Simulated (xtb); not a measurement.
A geometry relaxed with GFN2-xTB (xtb), charge 0, multiplicity 1:

```xyz
9

C     -1.1289    -0.2374    -0.1976
O      0.1469    -0.8038    -0.0519
C      1.1444     0.1528     0.1921
H     -1.1609     0.4615    -1.0435
H     -1.8178    -1.0592    -0.3811
H     -1.4336     0.2985     0.7107
H      2.0825    -0.3897     0.2876
H      0.9473     0.7072     1.1189
H      1.2201     0.8702    -0.6353
```

Task: Write the SMILES and the bond lengths and angles.

Result: `COC`
Bond lengths (Å): C1–O2 1.403, C1–H4 1.098, C1–H5 1.088, C1–H6 1.098, O2–C3 1.403, C3–H7 1.088, C3–H8 1.098, C3–H9 1.098. Bond angles (°): O2–C1–H4 111.3, O2–C1–H5 106.8, O2–C1–H6 111.3, H4–C1–H5 109.4, H4–C1–H6 108.6, H5–C1–H6 109.4, C1–O2–C3 112.9, O2–C3–H7 106.8, O2–C3–H8 111.3, O2–C3–H9 111.3, H7–C3–H8 109.4, H7–C3–H9 109.4, H8–C3–H9 108.6.
